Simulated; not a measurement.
## SrP₂: from a trial structure to a relaxed crystal

Theory: DFT PBE, scalar-relativistic, plane waves, PAW. Cutoff 420 eV, Γ-centred k mesh, Gaussian smearing, no spin polarisation in the final step.

SrP₂ was placed on the fluorite structure type (Fm-3m, No. 225), with Sr in place of Ca, P in place of F, at a guessed volume.

```yaml
crystal:
  lattice:
    - [0.00000, 3.31437, 3.31437]
    - [3.31437, 0.00000, 3.31437]
    - [3.31437, 3.31437, 0.00000]
  atoms:
    - { symbol: Sr, position: [0.00000, 0.00000, 0.00000] }
    - { symbol: P, position: [0.25000, 0.25000, 0.25000] }
    - { symbol: P, position: [0.75000, 0.75000, 0.75000] }
```

Cell and atoms relax at zero pressure; the relaxation can't lower the symmetry of the start. After a coarse first stage the cell is made exact in the group found at 0.06 Å.

The zero of energy is the elements' standard structures at the same level; no fitted shifts are applied.

(1) Which crystal results?

(2) What are its volume, energy, density and gap?

## Answers

(1) It keeps Fm-3m (No. 225). The result has the fluorite structure. Conventional cell: a = 6.888 Å. Sr is coordinated by 8 P at 2.98 Å; around P lie 4 Sr at 2.98 Å and 6 P at 3.44 Å.

Space group Fm-3m (No. 225). a = 6.888 Å, b = 6.888 Å, c = 6.888 Å, α = 90.00°, β = 90.00°, γ = 90.00°
```csv
atom,site,symmetry,x,y,z
Sr,4a,m-3m,0.0000,0.0000,0.0000
P,8c,-43m,0.2500,0.7500,0.7500
```

(2) The volume per atom is 27.23 Å³. The density is 3.04 g/cm³, the energy over the elements is 0.20 eV/atom and the gap on the 12×12×12 mesh is 0 eV (a metal).

The final run used a 12×12×12 mesh on its 3-atom cell and 0.10 eV smearing. For metals, differences of a few meV/atom aren't resolved. Symmetry constrained the relaxation, so the result can be a saddle point. The steps took about 12 core-seconds in all.

Cost: 3 runs of about 0.2 core-minutes in all, on Intel Xeon 6975P-C (Granite Rapids) (shared hosts).